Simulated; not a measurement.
The input, for the program:

```yaml
crystal:
  periodic: [false, false, false]
  atoms:
    - {symbol: Ga, position_ang: [0.000013, -0.353433, 2.046784]}
    - {symbol: P, position_ang: [-0.000005, -0.514710, -0.817362]}
    - {symbol: N, position_ang: [0.000032, -0.153890, -2.256686]}
    - {symbol: H, position_ang: [-0.000039, 1.022032, 1.027264]}
basis:
  gaussian: {orbitals: 6-31G}
magnetization: {spin_polarized: false, initial_magnetization: 2}
correlation: {method: caspt2, electrons: all}
```

```sh
$ dft run in.yaml --threads 1 --pin off --events-out ev --progress --plain --max-ram 2393MiB
```

**Question.** One thing in this input was set wrong on purpose, beside settings that are merely unusual. What is the gravest fault, and what does the program do?

**Answer.** A method name that the input doesn't accept. How the run ends: refused.
```
Error: YAML parse error: error: line 11 column 23: unknown variant `caspt2`, expected one of mp2, rpa, ccsd, ccsd_t, bccd, bccd_t, ccsdt, ccsdt_q, ccsdt_q_b, ccsdtq, fci, sc_nevpt2, fic_nevpt4_sd, fic_mrcisd_q, fic_mrcisd_q_relaxed
  --> <input>:11:23
   |
 9 |   gaussian: {orbitals: 6-31G}
10 | magnetization: {spin_polarized: false, initial_magnetization: 2}
11 | correlation: {method: caspt2, electrons: all}
   |                       ^ unknown variant `caspt2`, expected one of mp2, rpa, ccsd, ccsd_t, bccd, bccd_t, ccsdt, ccsdt_q, ccsdt_q_b, ccsdtq, fci, sc_nevpt2, fic_nevpt4_sd, fic_mrcisd_q, fic_mrcisd_q_relaxed
```

Time and hardware: a run of the CCSD(T)/6-31G calculation behind this (4 atoms in its input) lasted 0.07 s of wall time on one thread of Intel Xeon at 2.5 GHz. The host was shared, and the program was a development build.
